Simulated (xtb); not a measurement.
Here is a job for xtb.
```
$ xtb mol.xyz --gfn 2 --chrg -1 --uhf 1 --json

# file mol.xyz
3

C      0.00403916     0.00124078     0.16463541
H      0.00029648     0.87790816    -0.50085524
H     -0.02453143    -0.88535285    -0.48695721
```

### Question
What does this run give for the total energy, partial charges in atom order?

### Answer

```json
{
  "total_energy": "-3.1074 Eh",
  "partial_charges_in_atom_order": "C1 -0.50, H2 -0.25, H3 -0.25"
}
```
